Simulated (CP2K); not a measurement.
**SiNH4F (SMILES N[SiH2]F) at PM6**

What is the vertical singlet–triplet gap of SiNH4F at PM6? 

The results are computed with CP2K 2026.2.

4 further runs of the same task are left out: 2 that didn't finish, 2 set aside as unsound or not needed.

### Step 1. The system as given

The species is SiNH4F (7 atoms), meant as a singlet with charge 0. As SMILES, `N[SiH2]F`. The shape is that of a PBE0-D4/def2-TZVP optimisation. This is one conformer, not always the lowest.

Bond lengths: N1–Si2 1.696 Å, Si2–F3 1.605 Å, N1–H4 1.006 Å, N1–H5 1.006 Å, Si2–H6 1.479 Å, Si2–H7 1.479 Å. Angles: N1–Si2–F3 114.6°, N1–Si2–H6 108.3°, N1–Si2–H7 108.3°, F3–Si2–H6 105.8°, F3–Si2–H7 105.8°, Si2–N1–H4 122.0°, Si2–N1–H5 122.0°, H6–Si2–H7 114.0°, H4–N1–H5 111.8°.

### Step 2. A single-point energy at PM6

qs.inp

```
&FORCE_EVAL
 METHOD Quickstep
 &DFT
  CHARGE 0
  MULTIPLICITY 1
  &QS
   METHOD PM6
   EPS_DEFAULT 1.0E-10
   &SE
    &COULOMB
     CUTOFF [angstrom] 50
     RC_RANGE [angstrom] 0
    &END
    &EXCHANGE
     CUTOFF [angstrom] 50
     RC_RANGE [angstrom] 0
    &END
   &END
  &END
  &POISSON
   PERIODIC NONE
   POISSON_SOLVER ANALYTIC
  &END
  &SCF
   SCF_GUESS ATOMIC
   EPS_SCF 1.0E-06
   MAX_SCF 50
   &OT ON
    MINIMIZER DIIS
    PRECONDITIONER FULL_ALL
   &END
   &OUTER_SCF
    EPS_SCF 1.0E-06
    MAX_SCF 8
   &END
  &END
  &PRINT
   &MOMENTS
    PERIODIC F
    REFERENCE COM
    MAX_MOMENT 1
   &END
   &MO_CUBES
    NLUMO 3
    NHOMO -1
    WRITE_CUBE F
   &END
   &HIRSHFELD OFF
   &END
  &END
 &END
 &SUBSYS
  &CELL
   ABC [angstrom] 13.5 12.3 13.2
   PERIODIC NONE
  &END
  &COORD
   N     -0.761500     0.339000    -0.625200
   Si     0.531100    -0.115700     0.373400
   F      0.515100    -1.653900     0.829800
   H     -0.786600     0.105100    -1.603600
   H     -1.682200     0.513500    -0.258400
   H      0.455900     0.676200     1.620700
   H      1.789400     0.068000    -0.382300
  &END
  &TOPOLOGY
   &CENTER_COORDINATES
   &END
  &END
 &END
&END

&GLOBAL
 PROJECT qs
 RUN_TYPE ENERGY
 PRINT_LEVEL MEDIUM
&END
```

Started as:

```console
$ OMP_NUM_THREADS=1 cp2k.psmp -i qs.inp -o qs.out
```

The log of the run:

```text
CP2K| version string:                                       CP2K version 2026.2
[...]
 GLOBAL| Method name                                                        CP2K
[...]
 GLOBAL| Run type                                                         ENERGY
[...]
                             - Atoms:                                          7
[...]
                             - Spherical basis functions:                     21
[...]
 Number of electrons:                                                         20
[...]
     1 OT DIIS     0.15E+00    0.0     0.41615788       -24.7183034754 -2.47E+01
[...]
    50 OT DIIS     0.15E+00    0.0     0.00000100       -28.6926675582 -2.46E-11
  *** SCF run converged in    50 steps ***
  Core-core repulsion energy [eV]:                            869.11573025611995
  Core Hamiltonian energy [eV]:                             -1294.19513018248790
  Two-electron integral energy [eV]:                         -711.37558173695004
  Electronic energy [eV]:                                   -1649.88292105096298
  Total energy [eV]:                                         -780.76719079484292
  Atomic reference energy [eV]:                               775.98207966139455
  Heat of formation [kcal/mol]:                              -110.34729291663413
[...]
 SE_DIPOLE| Moment [Debye]          1.66633093      -1.06671055       1.43332488
 SE_DIPOLE| Derivative [a.u.]       0.00000000       0.00000000       0.00000000
 *** WARNING in qs_scf_post_se.F:140 :: Printing of MO cube files not ***
 *** implemented for Semi-Empirical method.                           ***
 ENERGY| Total FORCE_EVAL ( QS ) energy [hartree]            -28.692667558203780
[...]
```

Wall time 0.64 s (1 thread of Arm Neoverse V1, shared host).

### Step 3. The triplet

calc.inp

```
&GLOBAL
  PROJECT calc
  RUN_TYPE ENERGY
  PRINT_LEVEL MEDIUM
&END GLOBAL

&FORCE_EVAL
  METHOD QUICKSTEP
  &DFT
    MULTIPLICITY 3
    LSD T
    &QS
      METHOD PM6
      EPS_DEFAULT 1.0E-10
      &SE
        &COULOMB
          CUTOFF [angstrom] 50
          RC_RANGE [angstrom] 0
        &END COULOMB
        &EXCHANGE
          CUTOFF [angstrom] 50
          RC_RANGE [angstrom] 0
        &END EXCHANGE
      &END SE
    &END QS
    &POISSON
      PERIODIC NONE
      POISSON_SOLVER ANALYTIC
    &END POISSON
    &SCF
      SCF_GUESS ATOMIC
      EPS_SCF 1.0E-06
      MAX_SCF 50
      &OT
        MINIMIZER DIIS
        PRECONDITIONER FULL_ALL
      &END OT
      &OUTER_SCF
        EPS_SCF 1.0E-06
        MAX_SCF 8
      &END OUTER_SCF
    &END SCF
    &PRINT
      &MOMENTS
        PERIODIC F
        REFERENCE COM
        MAX_MOMENT 1
      &END MOMENTS
      &MO_CUBES
        NLUMO 3
        NHOMO -1
        WRITE_CUBE F
      &END MO_CUBES
      &HIRSHFELD OFF
      &END HIRSHFELD
    &END PRINT
  &END DFT
  &SUBSYS
    &CELL
      ABC 13.5 12.3 13.2
      PERIODIC NONE
    &END CELL
    &COORD
      N     -0.761500     0.339000    -0.625200
      Si     0.531100    -0.115700     0.373400
      F      0.515100    -1.653900     0.829800
      H     -0.786600     0.105100    -1.603600
      H     -1.682200     0.513500    -0.258400
      H      0.455900     0.676200     1.620700
      H      1.789400     0.068000    -0.382300
    &END COORD
    &TOPOLOGY
      &CENTER_COORDINATES
      &END CENTER_COORDINATES
    &END TOPOLOGY
  &END SUBSYS
&END FORCE_EVAL
```

Started as:

```console
$ OMP_NUM_THREADS=1 cp2k.psmp -i calc.inp > calc.out 2>&1
```

The log of the run:

```text
CP2K| version string:                                       CP2K version 2026.2
[...]
 GLOBAL| Method name                                                        CP2K
[...]
 GLOBAL| Run type                                                         ENERGY
[...]
                             - Atoms:                                          7
[...]
                             - Spherical basis functions:                     21
[...]
 Number of electrons:                                                         11
[...]
     1 OT DIIS     0.15E+00    0.0     0.20592306       -24.7898363980 -2.48E+01
[...]
    11 OT DIIS     0.15E+00    0.0     0.00000079       -28.5246039649 -5.42E-10
  *** SCF run converged in    11 steps ***
  Core-core repulsion energy [eV]:                            869.11573025611995
  Core Hamiltonian energy [eV]:                             -1275.74160707528995
  Two-electron integral energy [eV]:                         -739.13614205310728
  Electronic energy [eV]:                                   -1645.30967810184370
  Total energy [eV]:                                         -776.19394784572353
  Atomic reference energy [eV]:                               775.98207966139455
  Heat of formation [kcal/mol]:                                -4.88579678587719
[...]
 SE_DIPOLE| Moment [Debye]          3.21757643      -2.35877389       2.85824276
 SE_DIPOLE| Derivative [a.u.]       0.00000000       0.00000000       0.00000000
 *** WARNING in qs_scf_post_se.F:140 :: Printing of MO cube files not ***
 *** implemented for Semi-Empirical method.                           ***
 ENERGY| Total FORCE_EVAL ( QS ) energy [hartree]            -28.524603964921386
[...]
```

Wall time 1.2 s (1 thread of Arm Neoverse V1, shared host).

### Step 4. Outcome

At PM6:

| quantity | value |
| --- | --- |
| singlet: total energy | -28.69267 Eh |
| singlet: dipole moment | 2.44 D |
| singlet: heat of formation | -110.3 kcal/mol |
| triplet: total energy | -28.52460 Eh |
| triplet: dipole moment | 4.91 D |
| triplet: heat of formation | -4.9 kcal/mol |
| vertical energy of the triplet above the singlet | 4.573 eV |

In words: At this shape the triplet lies 4.57 eV (105 kcal/mol) above the singlet.
